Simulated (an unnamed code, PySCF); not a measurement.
Molecule: CH$_{5}$O$_{2}$Si, charge 0, multiplicity 2. It need not be the lowest isomer of its formula. 
Structure (B3LYP-D3(BJ)/def2-TZVP (unnamed code) minimum search):
```xyz
9

C     -1.6871    -0.3409     0.2131
Si     0.0357     0.0848    -0.3960
O      0.6992     1.3651     0.4347
O      0.9590    -1.2367    -0.0343
H     -2.3823     0.4794     0.0310
H     -1.6429    -0.5349     1.2885
H     -2.0620    -1.2332    -0.2897
H      0.5304     2.2482     0.0962
H      1.9140    -1.1286    -0.0631
```
Charge 0, spin multiplicity 2.


Property: enthalpy of formation at 298 K (from the atomisation energy, B3LYP-D3(BJ)/def2-TZVP harmonic zero-point and thermal terms from PySCF, and the atoms' enthalpies of formation in the G2/97 table, which holds older values for B and Si; no spin-orbit terms, and no core term in the frozen-core levels), in kcal/mol. Correlated levels leave the core frozen unless marked. Open shells are spin-unrestricted. No spin-orbit coupling. Non-relativistic. The coupled-cluster limit lacks core correlation, which all-electron functionals hold. CBS(X,Y): correlation extrapolated as X^-3; Hartree-Fock from the larger set. The bracket is a focal-point correction in the basis named.

```csv
level,program,enthalpy of formation at 298 K (kcal/mol),minus last row
PBE-D4/def2-TZVPD,unnamed code + dftd4,-135.1,-8.5
BLYP-D3(BJ)/def2-TZVPD,unnamed code + dftd3,-121.1,5.5
r2SCANh/def2-TZVPD,unnamed code,-119.2,7.4
MP2/aug-cc-pV(D+d)Z,unnamed code,-83.3,43.3
MP2/def2-SVP,unnamed code,-76.6,50.0
MP2/def2-SVPD,unnamed code,-94.9,31.7
SCS-MP2/STO-3G,unnamed code,-17.0,109.6
SCS-MP2/def2-QZVPP,unnamed code,-129.7,-3.1
CCSD/cc-pV(D+d)Z,unnamed code,-35.7,90.9
"CCSD/CBS(def2-TZVPPD,def2-QZVPPD)",unnamed code,-112.2,14.4
CCSD(T)/6-31G*,unnamed code,-29.6,97.0
CCSD(T)/def2-QZVPP,unnamed code,-116.9,9.7
CCSD(T)/def2-QZVPPD,unnamed code,-117.2,9.4
"RI-MP2/CBS(def2-TZVPPD,def2-QZVPPD)+[CCSD(T)-MP2]/def2-TZVPPD",unnamed code,-125.2,1.4
"CCSD(T)/CBS(aug-cc-pV(T+d)Z,aug-cc-pV(Q+d)Z)",unnamed code,-126.6,0.0
```
